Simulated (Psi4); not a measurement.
# BP86/cc-pVDZ (sweep point 5) run of C2H7P (SMILES CPC)

Aim: the vertical ionisation energy of C2H7P at BP86/cc-pVDZ (sweep point 5), from 2 runs. 

Program for the calculation: Psi4 1.11.

4 further runs of the same task are left out: 4 set aside as unsound or not needed.

**1. The molecule**

The species is C2H7P (10 atoms), meant as a singlet with charge 0. SMILES: `CPC`. The shape is that of a PBE0-D4/def2-TZVP optimisation.

Bond lengths: C1–P2 1.844 Å, P2–C3 1.844 Å, C1–H4 1.092 Å, C1–H5 1.092 Å, C1–H6 1.092 Å, P2–H7 1.422 Å, C3–H8 1.092 Å, C3–H9 1.092 Å, C3–H10 1.092 Å. Some angles: C1–P2–C3 100.2°, C1–P2–H7 97.1°, C3–P2–H7 97.1°, P2–C1–H4 113.1°, P2–C1–H5 109.3°, P2–C1–H6 108.8°, P2–C3–H8 108.8°, P2–C3–H9 109.3°, P2–C3–H10 113.1°, H4–C1–H5 109.1°.

**2. A single-point energy at BP86/cc-pVDZ (sweep point 5)**

Input file input.dat:

```
memory 1600 MB

molecule geom {
  0 1
  C     -1.77613469     1.06344338    -1.72386486
  P      1.21271284     1.61002776    -0.01906734
  C      1.22803852    -1.15409354     2.10171560
  H     -1.97516064    -0.87261883    -2.40887169
  H     -1.89632127     2.36002227    -3.32402825
  H     -3.35152377     1.48736564    -0.45924124
  H      2.85178569     0.59874083    -1.89242843
  H     -0.17158713    -0.85963641     3.59004500
  H      3.07541588    -1.30995815     3.00670544
  H      0.80279345    -2.92331183     1.12897908
  units bohr
  symmetry c1
}

set basis cc-pVDZ
set reference rks
set puream true
set scf_type pk
set dft_radial_points 99
set dft_spherical_points 590
set d_convergence 1e-06
set e_convergence 1e-06

e_tot = energy("bp86")
```

Launch:

```console
psi4 input.dat output.dat -n 1
```

output.dat:

```text
[...]
  Running in c1 symmetry.
[...]
  Nuclear repulsion =  113.554273328430682
[...]
  Multiplicity = 1
[...]
  Nalpha       = 17
  Nbeta        = 17
[...]
    Number of basis functions: 81
[...]
   @RKS iter   1:  -421.31189604060808    1.73096e-02   1.17614e-02 DIIS/ADIIS
[...]
   @RKS iter   9:  -421.80220993219297   -1.04592e-08   3.48901e-07 DIIS
[...]
    Orbital Energies [Eh]
    ---------------------
    Doubly Occupied:
       1A    -76.359514     2A     -9.910840     3A     -9.910827
       4A     -6.302478     5A     -4.520682     6A     -4.520676
       7A     -4.514810     8A     -0.680433     9A     -0.626706
      10A     -0.502770    11A     -0.389625    12A     -0.381048
      13A     -0.360763    14A     -0.355047    15A     -0.300682
      16A     -0.297418    17A     -0.201006
[...]
  @RKS Final Energy:  -421.80220993219297
   => Energetics <=
    Nuclear Repulsion Energy =            113.5542733284306820
    One-Electron Energy =                -804.2504353260611651
    Two-Electron Energy =                 305.6405292944714915
    DFT Exchange-Correlation Energy =     -36.7465772290339743
    Empirical Dispersion Energy =           0.0000000000000000
    VV10 Nonlocal Energy =                  0.0000000000000000
    Total Energy =                       -421.8022099321929659
[...]
 Multipole Moments:
 ------------------------------------------------------------------------------------
     Multipole            Electronic (a.u.)      Nuclear  (a.u.)        Total (a.u.)
 ------------------------------------------------------------------------------------
 L = 1.  Multiply by 2.5417464519 to convert [e a0] to [Debye]
 Dipole X            :          2.1394039           -2.3793677           -0.2399639
 Dipole Y            :          3.3719604           -3.8119922           -0.4400318
 Dipole Z            :          0.2745290           -0.3411501           -0.0666211
 Magnitude           :                                                    0.5056175
[...]
```

Wall time 24 s (1 thread of Intel Xeon at 2.70GHz, shared host); peak memory 1 GiB.

**3. The doublet cation at the same level**

Input file job.dat:

```
memory 1600 mb

molecule m {
  1 2
  C     -1.77613469     1.06344338    -1.72386486
  P      1.21271284     1.61002776    -0.01906734
  C      1.22803852    -1.15409354     2.10171560
  H     -1.97516064    -0.87261883    -2.40887169
  H     -1.89632127     2.36002227    -3.32402825
  H     -3.35152377     1.48736564    -0.45924124
  H      2.85178569     0.59874083    -1.89242843
  H     -0.17158713    -0.85963641     3.59004500
  H      3.07541588    -1.30995815     3.00670544
  H      0.80279345    -2.92331183     1.12897908
  units bohr
  symmetry c1
}

set reference uks
set puream true
set scf_type pk
set dft_radial_points 99
set dft_spherical_points 590
set d_convergence 1e-06
set e_convergence 1e-06
set maxiter 100

energy('bp86/cc-pVDZ')
```

Launch:

```console
psi4 -i job.dat -o job.out -n 1
```

job.out:

```text
[...]
  Running in c1 symmetry.
[...]
  Nuclear repulsion =  113.554273328430682
[...]
  Multiplicity = 2
[...]
  Nalpha       = 17
  Nbeta        = 16
[...]
    Number of basis functions: 81
[...]
   @UKS iter   1:  -421.02371909432696    3.05487e-01   1.13329e-02 ADIIS/DIIS
[...]
   @UKS iter  10:  -421.47576612321888   -1.33684e-08   3.32715e-07 DIIS
[...]
   @S^2 Observed:                7.518152085E-01
[...]
    Orbital Energies [Eh]
    ---------------------
    Alpha Occupied:
       1A    -76.675418     2A    -10.139476     3A    -10.139462
       4A     -6.615154     5A     -4.836424     6A     -4.830542
       7A     -4.830293     8A     -0.928598     9A     -0.851987
      10A     -0.758228    11A     -0.627252    12A     -0.604079
      13A     -0.591741    14A     -0.571863    15A     -0.540044
      16A     -0.531362    17A     -0.502838
    Alpha Virtual:
      18A     -0.231939    19A     -0.225976    20A     -0.147988
      21A     -0.118002    22A     -0.103630    23A     -0.088569
      24A     -0.078632    25A     -0.066627    26A     -0.049499
[...]
  @UKS Final Energy:  -421.47576612321888
   => Energetics <=
    Nuclear Repulsion Energy =            113.5542733284306820
    One-Electron Energy =                -795.5238737942665921
    Two-Electron Energy =                 296.9303726042815015
    DFT Exchange-Correlation Energy =     -36.4365382616644666
    Empirical Dispersion Energy =           0.0000000000000000
    VV10 Nonlocal Energy =                  0.0000000000000000
    Total Energy =                       -421.4757661232188752
[...]
 Multipole Moments:
 ------------------------------------------------------------------------------------
     Multipole            Electronic (a.u.)      Nuclear  (a.u.)        Total (a.u.)
 ------------------------------------------------------------------------------------
 L = 1.  Multiply by 2.5417464519 to convert [e a0] to [Debye]
 Dipole X            :          2.4043014           -2.3793677            0.0249337
 Dipole Y            :          3.6774119           -3.8119922           -0.1345804
 Dipole Z            :          0.2435515           -0.3411501           -0.0975987
 Magnitude           :                                                    0.1681043
[...]
```

Run time: 31 s. Hardware: 1 thread of Intel Xeon at 2.70GHz, shared host; peak memory 1 GiB.

**4. Summary of results**

At BP86/cc-pVDZ (sweep point 5):

| quantity | value |
| --- | --- |
| singlet C2H7P: total energy | -421.80221 Eh |
| singlet C2H7P: dipole moment | 1.29 D |
| singlet C2H7P: HOMO energy | -5.47 eV |
| singlet C2H7P: LUMO energy | 0.42 eV |
| singlet C2H7P: HOMO–LUMO gap | 5.89 eV |
| doublet cation: total energy | -421.47577 Eh |
| doublet cation: HOMO energy (highest over α and β) | -13.68 eV |
| doublet cation: LUMO energy (lowest over α and β) | -12.14 eV |
| doublet cation: ⟨S²⟩ | 0.752 |
| vertical ionisation energy (to the doublet cation) | 8.883 eV |

Removing an electron at fixed nuclei costs 8.88 eV (205 kcal/mol). The negative HOMO energy of the first species, 5.47 eV, lies 3.41 eV below that difference.
